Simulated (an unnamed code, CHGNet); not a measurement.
# Equilibrium volume per atom of 1T (CdI2-type) PtS₂ at several levels of theory

No measured value is used here.

```tsv
level (code)	value (Å³/atom)
CHGNet 0.3.0	22.98
LDA (unnamed code)	16.60
PBE (unnamed code)	24.04
PBE+SOC (unnamed code)	24.02
PBEsol (unnamed code)	17.55
PBEsol+SOC (unnamed code)	17.69
PBE-D3(BJ) (unnamed code)	17.26
r²SCAN-D4 (unnamed code)	18.93
r²SCAN+rVV10 (unnamed code)	18.67
HSE06 (unnamed code)	23.29
HSE06-D3(BJ) (unnamed code)	16.91
PBE0-D4 (unnamed code)	17.62
```

Density-functional levels without +SOC have no spin–orbit coupling. CHGNet 0.3.0: the layers lie far apart, much as under PBE, which has no dispersion term and underlies its training data. CHGNet 0.3.0: the cell moved over 20 % in volume from its start. LDA: LDA has no dispersion term either, though it tends to give short spacings of layers, chains or molecules. PBE, PBE+SOC, HSE06: the layers lie far apart, where the minimum can be shallow. PBE, PBE+SOC, PBEsol, PBEsol+SOC, HSE06: the cell comes from a level without a dispersion term, which matters for the spacing of layers, chains or molecules. Cutoffs and k meshes differ between the levels. The unnamed code's density-functional and Hartree–Fock values are scalar-relativistic unless marked +SOC, with PAW data made under PBE.

Machine-learned potentials (CHGNet 0.3.0) are trained on DFT data: a solid inside that data is no test of them.

The unnamed code is a first-principles code.
